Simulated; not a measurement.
**Molecular dynamics of CH6FSi**

The input (input.yaml):

```yaml
crystal:
  periodic: [false, false, false]
  atoms:
    - { symbol: Si, position_ang: [-0.083726, 0.01129, -0.102624] }
    - { symbol: F, position_ang: [-0.002853, -0.156856, 1.884063] }
    - { symbol: C, position_ang: [1.737984, 0.008459, -0.563648] }
    - { symbol: H, position_ang: [2.204965, -0.953675, -0.299611] }
    - { symbol: H, position_ang: [1.883441, 0.172446, -1.644855] }
    - { symbol: H, position_ang: [2.27248, 0.805481, -0.022992] }
    - { symbol: H, position_ang: [-0.727918, 1.324352, -0.389737] }
    - { symbol: H, position_ang: [-0.830903, -1.09676, -0.770466] }
    - { symbol: H, position_ang: [0.272931, -0.114735, 2.976568] }
magnetization:
  spin_polarized: true
  initial_magnetization: 1
basis:
  gaussian: { orbitals: def2-SVP }
hamiltonian:
  xc: b3lyp
  dispersion: d4
md:
  timestep: 0.5
  n_steps: 200
  ensemble: nve
  temperature: 100.0
  initial_velocities: maxwell_boltzmann
  seed: 6657
```

Command:

```bash
$ dft run input.yaml --threads 2 --pin off --max-ram 3072MiB --backend cpu --events-out ev --progress --plain --runs-dir out
```

It starts at the highest image of a converged band. Of that band: Neighbouring images differ by up to 1.5 eV, so the band resolves the path poorly. A vibrational analysis at the climbing image gives one clearly imaginary mode, 1207i cm⁻¹: a first-order saddle point.

Output, in part (step lines, the closing report, with atoms numbered from 0):

```
md step     0: t =     0.00 fs  T =   100.0 K  F+E_penalty+E_count = -11722.18370186 eV  E_kin = 0.090482 eV  conserved = -11722.09321986 eV  (26 SCF iters)
md step     1: t =     0.50 fs  T =    98.0 K  F+E_penalty+E_count = -11722.18189703 eV  E_kin = 0.088702 eV  conserved = -11722.09319535 eV  (26 SCF iters)
md step     2: t =     1.00 fs  T =    92.5 K  F+E_penalty+E_count = -11722.17681356 eV  E_kin = 0.083691 eV  conserved = -11722.09312241 eV  (27 SCF iters)
md step     3: t =     1.50 fs  T =    84.6 K  F+E_penalty+E_count = -11722.16960751 eV  E_kin = 0.076586 eV  conserved = -11722.09302178 eV  (27 SCF iters)
md step     4: t =     2.00 fs  T =    76.2 K  F+E_penalty+E_count = -11722.16186712 eV  E_kin = 0.068945 eV  conserved = -11722.09292219 eV  (27 SCF iters)
md step     5: t =     2.50 fs  T =    68.9 K  F+E_penalty+E_count = -11722.15515970 eV  E_kin = 0.062308 eV  conserved = -11722.09285173 eV  (26 SCF iters)
md step     6: t =     3.00 fs  T =    63.8 K  F+E_penalty+E_count = -11722.15059362 eV  E_kin = 0.057765 eV  conserved = -11722.09282825 eV  (26 SCF iters)
md step     7: t =     3.50 fs  T =    61.5 K  F+E_penalty+E_count = -11722.14854115 eV  E_kin = 0.055687 eV  conserved = -11722.09285386 eV  (26 SCF iters)
[... lines left out ...]
Total energy: -11723.25792639 eV, -430.8217824850 hartree
Atom 0 at    -0.053961     0.015028    -0.147447 Å, force     0.979690     0.350464     1.539041 eV/Å
Atom 1 at    -0.150718    -0.112540     1.629802 Å, force    -0.059568     0.181393    -3.596992 eV/Å
Atom 2 at     1.806002     0.012829    -0.690404 Å, force    -0.945619    -0.406566     0.482922 eV/Å
Atom 3 at     2.320168    -0.916100    -0.362451 Å, force    -0.134936     0.314144    -0.023355 eV/Å
Atom 4 at     1.821999     0.030463    -1.794315 Å, force    -0.044664     0.049882     0.030816 eV/Å
Atom 5 at     2.342960     0.887756    -0.312688 Å, force     0.169425     0.124179     0.089797 eV/Å
Atom 6 at    -0.720715     1.277275    -0.705282 Å, force     0.220554    -0.413182     0.775101 eV/Å
Atom 7 at    -0.679473    -1.084119    -0.950805 Å, force    -0.184868    -0.200321     0.702701 eV/Å
Atom 8 at     1.137159    -1.049656    11.525924 Å, force    -0.000013     0.000007    -0.000031 eV/Å
Dipole moment:     0.130642     0.011489    -0.372524 e Å
```

The steps, from the saved trajectory:

| time (fs) | T (K) | potential energy less start (eV) | conserved less start (meV/atom) |
| --- | --- | --- | --- |
| 0.0 | 100 | 0.000 | 0.00 |
| 3.0 | 64 | 0.033 | 0.04 |
| 6.0 | 64 | 0.033 | 0.02 |
| 9.0 | 84 | 0.015 | 0.05 |
| 12.0 | 255 | -0.139 | 0.08 |
| 15.0 | 695 | -0.538 | 0.02 |
| 18.0 | 1228 | -1.021 | 0.01 |
| 21.0 | 1708 | -1.455 | -0.08 |
| 24.0 | 1784 | -1.525 | -0.12 |
| 27.0 | 1267 | -1.057 | -0.08 |
| 30.0 | 655 | -0.501 | 0.16 |
| 33.0 | 985 | -0.800 | 0.01 |
| 36.0 | 1638 | -1.393 | -0.16 |
| 39.0 | 1702 | -1.450 | -0.06 |
| 42.0 | 1407 | -1.183 | 0.00 |
| 45.0 | 1072 | -0.879 | 0.03 |
| 48.0 | 830 | -0.660 | 0.03 |
| 51.0 | 734 | -0.574 | 0.03 |
| 54.0 | 758 | -0.595 | 0.03 |
| 57.0 | 939 | -0.759 | 0.04 |
| 60.0 | 1273 | -1.062 | 0.00 |
| 63.0 | 1600 | -1.357 | -0.04 |
| 66.0 | 1689 | -1.438 | -0.12 |
| 69.0 | 1257 | -1.047 | -0.06 |
| 72.0 | 762 | -0.598 | 0.13 |
| 75.0 | 981 | -0.797 | 0.00 |
| 78.0 | 1443 | -1.216 | -0.07 |
| 81.0 | 1627 | -1.382 | -0.08 |
| 84.0 | 1443 | -1.216 | -0.03 |
| 87.0 | 1129 | -0.931 | 0.02 |
| 90.0 | 890 | -0.715 | 0.00 |
| 93.0 | 718 | -0.559 | 0.07 |
| 96.0 | 833 | -0.663 | 0.03 |
| 99.0 | 1154 | -0.954 | 0.01 |

All steps were run. The conserved energy stayed within 0.17 meV per atom of its start (net change -0.011 meV per atom), so the integration is sound. The kinetic energy rose, since the run started high on the potential surface and went downhill. It ends in pieces (CH5FSi + H), so much of that is their flight and rotation, not heat. A run of 0.1 ps of so small a system gives no equilibrium averages.

Between its relaxed ends the band would form F2–H9 and break Si1–F2. These pairs go: F2–H9 1.13 → 10.02 Å, Si1–F2 2.00 → 1.78 Å. In the last frame they stand as before the step (other bonds may differ from the relaxed reactants and products). It ends as CH5FSi + H. Pairs count as bonded within 1.25 times the sum of covalent radii (0.12 Å more for H–H).

Last frame:

```xyz
9
Properties=species:S:1:pos:R:3
Si -0.054 0.015 -0.147
F -0.151 -0.113 1.630
C 1.806 0.013 -0.690
H 2.320 -0.916 -0.362
H 1.822 0.030 -1.794
H 2.343 0.888 -0.313
H -0.721 1.277 -0.705
H -0.679 -1.084 -0.951
H 1.137 -1.050 11.526
```

Run time: 6 min on 2 threads of Arm Neoverse V1 (shared host), peak memory 0.2 GiB.
